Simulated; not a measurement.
## [Br···H···SiH], doublet: transfer scan

Starting geometry:

```csv
atom,x (Å),y (Å),z (Å)
Br,-2.0578,0.3699,0.0000
H,-0.6372,0.3699,0.0000
Si,1.1492,0.3699,0.0000
H,1.5457,-1.1096,0.0000
```

From there H2 is moved from one fragment to the other while all else, the fragments' distance too, stays fixed; atoms are numbered as listed. Energies are in kJ/mol, counted from the starting geometry at the same level.

Basis cc-pVDZ. Correlated methods freeze the noble-gas cores and the filled d shells of p-block atoms. Prefix R: restricted or restricted open-shell reference; prefix U: unrestricted. Active spaces: valence = (13e, 10o) chosen from the atoms' valence shells. No spin–orbit coupling is included, and no scalar relativity.

Unrestricted rows (U) aren't spin-pure: their determinants' ⟨S²⟩ exceeds S(S+1) by up to 0.14, so they mix in states of higher spin, at the starting point too. Coupled cluster chose its determinant by trial CCSD, here up to 0.04 eV above the lowest Hartree–Fock solution of its kind. Runs in a small pair space aren't shown, since their orbitals change along the scan. A value is left out where its run failed or describes another state than the reference as far as symmetry and spin tell, or, spin-broken singlets apart, can't be checked. The reference follows the lowest state, whose symmetry changes from A'' to A' between 1.421 and 1.470.

Full CI isn't at hand for all of this; UCCSDT(Q) serves as the reference, and is uncertain by about the last step of the cluster series. The frozen core follows each run's orbitals, which can shift R against U totals by a few meV for light atoms and by up to 0.1 eV past Ca.

| distance Br1-H2 (Å) | UCCSDT(Q) | error RHF | error UCCSD(T) | error RCCSDT | error UCCSDT | error MRCISD (valence space) | error MRCISD+Q (valence space) |
| --- | --- | --- | --- | --- | --- | --- | --- |
| 1.321 | 14.5 | -9.6 | -0.7 | -0.1 | -0.2 | -0.5 | -0.2 |
| 1.421 | 0.0 | 0.0 | 0.0 | 0.0 | 0.0 | 0.0 | 0.0 |
| 1.470 | -2.4 | 4.2 | -0.2 | 0.1 | 0.0 | 0.9 | 0.8 |
| 1.520 | -3.4 | 7.2 | 0.0 | 0.2 | 0.1 | 1.0 | 1.0 |
| 1.569 | -2.2 | 9.3 | 0.1 | 0.2 | 0.1 | 1.0 | 1.2 |
| 1.619 | 0.8 | 9.8 | 0.2 | 0.2 | 0.1 | 1.0 | 1.4 |
| 1.668 | – | – | – | – | – | – | – |
| 1.718 | – | – | – | – | – | – | – |
| 1.767 | – | – | – | – | – | – | – |

Errors are those of relative energies. In total energy the starting point itself misses UCCSDT(Q) by: RHF 658.3, UCCSD(T) 3.8, RCCSDT 1.1, UCCSDT 1.1, MRCISD (valence space) 45.3, MRCISD+Q (valence space) 3.1 kJ/mol.

Spread of the error over the points with a reference, to 1.619 Å (largest less smallest): UCCSDT 0.3, RCCSDT 0.4, UCCSD(T) 0.9, MRCISD (valence space) 1.6, MRCISD+Q (valence space) 1.6, RHF 19.4 kJ/mol.

Timing: 175 timed runs behind this (inputs of 4 atoms) needed 2.6 s to 1.7 min of wall time each (median 9 s), on one thread of Arm Neoverse V2. For example: CCSD(T)/cc-pVDZ (18 runs), 9 to 24 s each; CCSDT(Q)/cc-pVDZ (18 runs), 32 s to 1.7 min each. Launch command: `dft run in.yaml --threads 1 --pin off --events-out ev --progress --plain --max-ram 2393MiB`. This isn't a like-for-like benchmark. The hosts were shared, so the times are rough. The program was a development build.
